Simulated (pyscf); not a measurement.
Single points on ωB97X-D3(BJ)/def2-SVP structures (PySCF, gas phase).

Question: PBE/def2-TZVP puts the barrier of `[CH4]` + `[Cl][Si]([Cl])[Cl]` [doublet] -> `[CH3][Si]([Cl])[Cl]` [doublet] + `[ClH]` (four-centre exchange; doublet surface; C–H, Cl–Si broken, C–Si, Cl–H formed) at 202.0 kJ/mol and the reaction energy at +94.6 kJ/mol, from the separated reactants. What do B3LYP-D3(BJ)/def2-TZVP, M06-2X/def2-TZVP, ωB97M-D3(BJ)/def2-TZVP give on the same structures?

Answer: B3LYP-D3(BJ): ΔE‡ = 230.2 kJ/mol, ΔE = +95.4 kJ/mol; M06-2X: ΔE‡ = 229.1 kJ/mol, ΔE = +95.2 kJ/mol; ωB97M-D3(BJ): ΔE‡ = 229.4 kJ/mol, ΔE = +91.6 kJ/mol. PBE's barrier lies under all of them, by 27.2 to 28.3 kJ/mol. Its reaction energy lies within 3.0 kJ/mol of all of them. Low barriers are usual for a GGA, whose delocalisation error favours stretched bonds. One saddle was located; it need not be the lowest between these sides.
